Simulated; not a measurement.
in.yaml

```yaml
crystal:
  periodic: [false, false, false]
  atoms:
    - {symbol: Si, position_ang: [0.000000, 0.000000, 0.131757]}
    - {symbol: C, position_ang: [0.000000, 0.000000, -1.594513]}
    - {symbol: H, position_ang: [0.000000, 0.000000, 1.462757]}
basis:
  gaussian: {orbitals: "6-31++G**"}
magnetization: {spin_polarized: false, initial_magnetization: 5}
correlation: {active_space: {ras: {orbitals: [2, 5, 35], electrons: 9, max_holes: 2, max_particles: 2}, fixed_orbitals: true}}
```

```sh
$ dft run in.yaml --threads 1 --pin off --events-out ev --progress --plain --max-ram 2393MiB
```

Task: What does the program do with this input?

Result: Converged. The settings were drawn as a stress test.
```
413 factors; integrals over basis functions are off by at most 1.3e-3 eV
mean field evaluation 1: about -8896.6302 eV, gradient 1.1e1 eV
mean field evaluation 2: about -8896.6910 eV, gradient 1.1e1 eV
mean field evaluation 4: about -8898.7536 eV, gradient 2.3e0 eV
mean field evaluation 8: about -8898.8656 eV, gradient 5.1e-1 eV
mean field evaluation 16: about -8898.8710 eV, gradient 3.1e-6 eV
mean field evaluation 32: about -8898.9037 eV, gradient 2.1e-5 eV
mean field evaluation 64: about -8898.4637 eV, gradient 7.3e-1 eV
mean field -8898.90371047 eV, -327.0286794663 hartree, gradient 2.6e-6 eV, S^2 8.750000; 8 other end points of the search recorded, 0 dependent functions left out
reference -8898.90371047 eV, -327.0286794663 hartree; 13, 8 occupied and 35, 40 virtual orbitals, 413 factors
state -8902.71493561 eV, -327.1687394066 hartree
Total energy: -8902.71493561 eV, -327.1687394066 hartree
```

The run behind this (3 atoms in its input) took 5.5 s on one thread of Arm Neoverse V1. The host was shared with other jobs. The program was a development build.
